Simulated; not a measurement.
The same path of CH7BO (10 atoms, charge 0, multiplicity 1) was run twice with different band settings. Lost on the way: B1–H2, O5–H10. Made: H2–H10.

Computed with RKS PBE-D4/def2-SVP.

Relaxed end points:

```xyz
10
Properties=species:S:1:pos:R:3
B 0.104 -0.126 0.030
H 0.229 0.684 0.944
H 1.128 -0.360 -0.602
H -0.904 0.030 -0.662
O -0.171 -1.536 0.855
C -0.506 -2.677 0.042
H 0.362 -2.845 -0.619
H -0.664 -3.558 0.694
H -1.401 -2.470 -0.579
H -0.894 -1.351 1.487
```

```xyz
10
Properties=species:S:1:pos:R:3
B -0.072 -0.346 -1.035
H 0.082 -0.825 3.221
H 0.472 0.731 -0.881
H -0.672 -0.655 -2.056
O 0.011 -1.214 -0.004
C -0.569 -2.513 -0.033
H 0.236 -3.272 0.052
H -1.243 -2.624 0.840
H -1.140 -2.685 -0.971
H 0.179 -0.804 2.457
```

Common settings: spring 5.0 eV/Å²; optimiser quadratic models (default); start path through a guess of the saddle point; force threshold 0.03 eV/Å; iteration limit 60; end points relaxed.

| run | movable images | climbing image |
| --- | --- | --- |
| 1 | 5 | yes |
| 2 | 4 | no |

(1) What does each run give, and how far can it be trusted?

Answers

(1) Run 1: converged after 20 iterations, highest image 0.795 eV above the first end. The profile has 2 maxima (images 1, 3) with wells between them (image 2): this band takes more than one step, which may be the mechanism or a detour left from its start path. Neighbouring images differ by up to 1.3 eV, so the band resolves the path poorly. A vibrational analysis at the climbing image gives one clearly imaginary mode, 1135i cm⁻¹: a first-order saddle point.
Run 2: converged after 14 iterations, highest image 0.087 eV above the first end. No image climbed, so the highest image needn't sit at the top of the path. A band with more images between the same ends climbed to 0.79 eV, so this one has probably stepped over the top.
The orbitals stay closed-shell, which can raise the energy where a bond breaks towards radicals; this wasn't checked here.

Wall time of the runs: PBE-D4/def2-SVP relaxation (2 runs, 10 atoms), 33 to 70 s each; PBE-D4/def2-SVP vibrational analysis, 69 s; PBE-D4/def2-SVP path search (2 runs, 10 atoms), 1.8 to 3.1 min each. They ran on one thread of Arm Neoverse V1. Launch command: `dft run input.yaml --threads 1 --pin off --max-ram 2048MiB --backend cpu --events-out ev --progress --plain --runs-dir out`. Each time covers all that its run computed. The hosts were shared, and the program was a development build.
